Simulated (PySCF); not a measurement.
A side-by-side comparison of computed properties.

First species: C₆H₁₃N.
Atom-mapped SMILES: `[CH2:1]=[CH:2][N:3]([CH3:4])[CH2:5][CH2:6][CH3:7]` (hydrogens: H8, H9 on C1; H10 on C2; H11, H12, H13 on C4; H14, H15 on C5; H16, H17 on C6; H18, H19, H20 on C7)

Geometry (GFN2-xTB, Å), atoms numbered from 1 in this order:
```
atom  x, y, z in Å
C1    -2.749    0.699   -0.794
C2    -1.581    0.958   -0.213
N3    -0.861    0.131    0.617
C4    -1.318   -1.224    0.799
C5     0.557    0.363    0.752
C6     1.394   -0.207   -0.402
C7     2.876    0.088   -0.216
H8    -3.252    1.461   -1.360
H9    -3.249   -0.250   -0.724
H10   -1.128    1.934   -0.334
H11   -2.347   -1.207    1.162
H12   -0.696   -1.713    1.546
H13   -1.288   -1.811   -0.127
H14    0.721    1.442    0.816
H15    0.889   -0.083    1.697
H16    1.241   -1.286   -0.459
H17    1.043    0.230   -1.340
H18    3.454   -0.331   -1.036
H19    3.052    1.161   -0.187
H20    3.238   -0.344    0.715
```

Second species: formyl fluoride, CHFO.
Atom-mapped SMILES: `[O:1]=[CH:2][F:3]` (hydrogens: H4 on C2)

Levels: PBE0/pcSseg-1 for dipole moment, HOMO energy, LUMO energy and HOMO–LUMO gap; GFN2-xTB for rotational constant A and rotational constant C. Geometries: GFN2-xTB. Each species is one conformer at its optimised geometry, gas phase, non-relativistic unless stated; the electronic structure was computed with PySCF and density fitting.

The conformers computed, where there is a choice (atom-mapped SMILES and torsion angles):
- `[CH2:1]=[CH:2][N:3]([CH3:4])[CH2:5][CH2:6][CH3:7]`: C1–C2–N3–C4 7°, C2–N3–C5–C6 -80°, N3–C5–C6–C7 179°

(1) Which has the higher HOMO–LUMO gap?

(2) Which of the two has the higher HOMO energy, and by how much?

(3) Which of the two has the higher rotational constant C, and by how much?

(4) Which has the higher dipole moment?

(5) Which of the two has the higher LUMO energy, and by how much?

(6) Which of the two has the higher rotational constant A, and by how much?

## Answers

(1) The second: 8.74 eV against 6.76 eV, a difference of 1.98 eV.

(2) The first: -5.49 eV against -9.52 eV, a difference of 4.03 eV.

(3) The second: 10.525 GHz against 1.226 GHz, a difference of 9.299 GHz.

(4) The second: 2.16 D against 1.73 D, a difference of 0.43 D.

(5) The first: 1.27 eV against -0.78 eV, a difference of 2.05 eV.

(6) The second: 91.109 GHz against 5.183 GHz, a difference of 85.926 GHz.

On the first: The dipole equals about 5.8 × 10⁻³⁰ C·m (1 D = 3.33564 × 10⁻³⁰ C·m). A dipole of 1.73 D is allowed in C1, and pure rotational transitions are dipole-allowed.

On the second: In atomic units the dipole is 0.85 e·bohr (1 au = 2.5417 D).

Cost: of two timed runs behind this (PBE0/pcSseg-1 NMR shielding; inputs of 4 to 20 atoms), the shorter took 2.1 s of wall time and the longer 32 s, on one thread of Arm Neoverse V2 (where recorded). Some hosts were shared, so the times are rough.
